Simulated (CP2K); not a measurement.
# AM1 run of CF3 (trifluoromethyl radical)

Aim: the energy change on altering one bond length of CF3 (trifluoromethyl radical) at AM1, from 2 runs. 

The results are computed with CP2K 2026.2.

### 1 Starting point

CF3 has 4 atoms, charge 0, and is taken as a doublet. As SMILES, `F[C](F)F`. Geometry: relaxed at PBE0-D4/def2-TZVP.

Bond lengths: F1–C2 1.313 Å, C2–F3 1.313 Å, C2–F4 1.313 Å. Angles: F1–C2–F3 111.4°, F1–C2–F4 111.4°, F3–C2–F4 111.4°.

### 2 A single-point energy at AM1

The input, qs.inp:

```
&FORCE_EVAL
   METHOD QUICKSTEP
   &DFT
      MULTIPLICITY 2
      UKS T
      &QS
         METHOD AM1
         EPS_DEFAULT 1.0E-10
         &SE
            &COULOMB
               CUTOFF [angstrom] 50
               RC_RANGE [angstrom] 0
            &END COULOMB
            &EXCHANGE
               CUTOFF [angstrom] 50
               RC_RANGE [angstrom] 0
            &END EXCHANGE
         &END SE
      &END QS
      &POISSON
         PERIODIC NONE
         POISSON_SOLVER ANALYTIC
      &END POISSON
      &SCF
         SCF_GUESS ATOMIC
         EPS_SCF 1.0E-07
         MAX_SCF 100
         ADDED_MOS 8
         &DIAGONALIZATION
            ALGORITHM STANDARD
         &END DIAGONALIZATION
         &MIXING
            METHOD DIRECT_P_MIXING
            ALPHA 0.4
         &END MIXING
      &END SCF
      &PRINT
         &MOMENTS
            PERIODIC F
            REFERENCE COM
            MAX_MOMENT 1
         &END MOMENTS
         &MO ON
            ENERGIES T
            OCCUPATION_NUMBERS T
            NDIGITS 6
            &EACH
               QS_SCF 0
            &END EACH
            ADD_LAST NUMERIC
         &END MO
         &HIRSHFELD OFF
         &END HIRSHFELD
      &END PRINT
   &END DFT
   &SUBSYS
      &CELL
         ABC 17.9 18.1 16.6
         PERIODIC NONE
      &END CELL
      &COORD
         F     -1.227500     0.024900     0.265400
         C     -0.039500    -0.059500    -0.286700
         F      0.658900    -1.044900     0.227300
         F      0.608100     1.079500    -0.205900
      &END COORD
      &TOPOLOGY
         &CENTER_COORDINATES
         &END CENTER_COORDINATES
      &END TOPOLOGY
   &END SUBSYS
&END FORCE_EVAL

&GLOBAL
   PROJECT_NAME qs
   RUN_TYPE ENERGY
   PRINT_LEVEL MEDIUM
&END GLOBAL
```

Started as:

```console
OMP_NUM_THREADS=1 cp2k.psmp qs.inp > qs.out
```

Standard output:

```text
CP2K| version string:                                       CP2K version 2026.2
[...]
 GLOBAL| Method name                                                        CP2K
[...]
 GLOBAL| Run type                                                         ENERGY
[...]
 *** WARNING in qs_environment.F:2191 :: More ADDED_MOs requested for beta ***
 *** spin than available.                                                  ***
 *** WARNING in qs_environment.F:2210 :: More added MOs requested than     ***
 *** available. The full set of unoccupied MOs will be used. Use           ***
 *** 'ADDED_MOS -1' to always use all available MOs and to get rid of this ***
[...]
                             - Atoms:                                          4
[...]
                             - Spherical basis functions:                     16
[...]
 Number of electrons:                                                         13
[...]
     1 P_Mix/Diag. 0.40E+00    0.0     0.36644490       -54.2374956165 -5.42E+01
[...]
    19 DIIS/Diag.  0.51E-07    0.0     0.00000005       -58.2010428046 -2.42E-13
  *** SCF run converged in    19 steps ***
  Core-core repulsion energy [eV]:                           1669.83997146646630
  Core Hamiltonian energy [eV]:                             -2643.44963432318764
  Two-electron integral energy [eV]:                        -1220.24250750020406
  Electronic energy [eV]:                                   -3253.57088807328955
  Total energy [eV]:                                        -1583.73091660682348
  Atomic reference energy [eV]:                              1577.55547777888205
  Heat of formation [kcal/mol]:                              -142.40901375774715
[...]
 SE_DIPOLE| Moment [Debye]          0.01079754       0.01697849       0.07876237
 SE_DIPOLE| Derivative [a.u.]       0.00000000       0.00000000       0.00000000
 ENERGY| Total FORCE_EVAL ( QS ) energy [hartree]            -58.201042804562846
[...]
```

It took 0.28 s on 1 thread of Arm Neoverse V1, shared host.

### 3 The distorted shape at the same level

The input, gas.inp:

```
&global
 project_name gas
 run_type ENERGY
 print_level MEDIUM
&end global
&force_eval
 method QUICKSTEP
 &dft
  multiplicity 2
  spin_polarized T
  &qs
   method AM1
   eps_default 1.0E-10
   &se
    &coulomb
     cutoff [angstrom] 50
     rc_range [angstrom] 0
    &end coulomb
    &exchange
     cutoff [angstrom] 50
     rc_range [angstrom] 0
    &end exchange
   &end se
  &end qs
  &poisson
   periodic NONE
   poisson_solver ANALYTIC
  &end poisson
  &scf
   scf_guess ATOMIC
   eps_scf 1.0E-07
   max_scf 100
   added_mos 8
   &diagonalization
    algorithm STANDARD
   &end diagonalization
   &mixing
    method DIRECT_P_MIXING
    alpha 0.4
   &end mixing
  &end scf
  &print
   &moments
    periodic F
    reference COM
    max_moment 1
   &end moments
   &mo ON
    energies T
    occupation_numbers T
    ndigits 6
    &each
     qs_scf 0
    &end each
    add_last NUMERIC
   &end mo
   &hirshfeld OFF
   &end hirshfeld
  &end print
 &end dft
 &subsys
  &cell
   abc 18.1 18.1 16.6
   periodic NONE
  &end cell
  &coord
   F     -1.405656     0.037557     0.348194
   C     -0.039500    -0.059500    -0.286700
   F      0.658900    -1.044900     0.227300
   F      0.608100     1.079500    -0.205900
  &end coord
  &topology
   &center_coordinates
   &end center_coordinates
  &end topology
 &end subsys
&end force_eval
```

Started as:

```console
OMP_NUM_THREADS=1 cp2k.psmp -i gas.inp -o gas.out
```

Standard output:

```text
CP2K| version string:                                       CP2K version 2026.2
[...]
 GLOBAL| Method name                                                        CP2K
[...]
 GLOBAL| Run type                                                         ENERGY
[...]
 *** WARNING in qs_environment.F:2191 :: More ADDED_MOs requested for beta ***
 *** spin than available.                                                  ***
 *** WARNING in qs_environment.F:2210 :: More added MOs requested than     ***
 *** available. The full set of unoccupied MOs will be used. Use           ***
 *** 'ADDED_MOS -1' to always use all available MOs and to get rid of this ***
[...]
                             - Atoms:                                          4
[...]
                             - Spherical basis functions:                     16
[...]
 Number of electrons:                                                         13
[...]
     1 P_Mix/Diag. 0.40E+00    0.0     0.39791691       -54.4068414411 -5.44E+01
[...]
    24 DIIS/Diag.  0.96E-07    0.0     0.00000005       -58.1743775378 -1.56E-13
  *** SCF run converged in    24 steps ***
  Core-core repulsion energy [eV]:                           1605.74407252479386
  Core Hamiltonian energy [eV]:                             -2638.68569467982115
  Two-electron integral energy [eV]:                        -1100.12739128321437
  Electronic energy [eV]:                                   -3188.74939032142811
  Total energy [eV]:                                        -1583.00531779663470
  Atomic reference energy [eV]:                              1577.55547777888205
  Heat of formation [kcal/mol]:                              -125.67630636289091
[...]
 SE_DIPOLE| Moment [Debye]         -0.64499706       0.03237225       0.23098354
 SE_DIPOLE| Derivative [a.u.]       0.00000000       0.00000000       0.00000000
 ENERGY| Total FORCE_EVAL ( QS ) energy [hartree]            -58.174377537775470
[...]
```

Run time: 0.3 s. Hardware: 1 thread of Arm Neoverse V1, shared host.

### 4 Outcome

Level: AM1.

| quantity | value |
| --- | --- |
| first shape: total energy | -58.20104 Eh |
| first shape: dipole moment | 0.08 D |
| first shape: HOMO energy (highest over α and β) | -11.14 eV |
| first shape: LUMO energy (lowest over α and β) | -0.64 eV |
| first shape: heat of formation | -142.4 kcal/mol |
| distorted shape: total energy | -58.17438 Eh |
| distorted shape: dipole moment | 0.69 D |
| distorted shape: HOMO energy (highest over α and β) | -11.47 eV |
| distorted shape: LUMO energy (lowest over α and β) | -1.05 eV |
| distorted shape: heat of formation | -125.7 kcal/mol |
| energy change with the F1–C2 bond stretched from 1.313 to 1.510 Å | 0.726 eV |

With the F1–C2 bond stretched from 1.313 to 1.510 Å the energy rises by 0.73 eV (16.7 kcal/mol). The first shape isn't relaxed at this level, so the change isn't measured from a minimum.
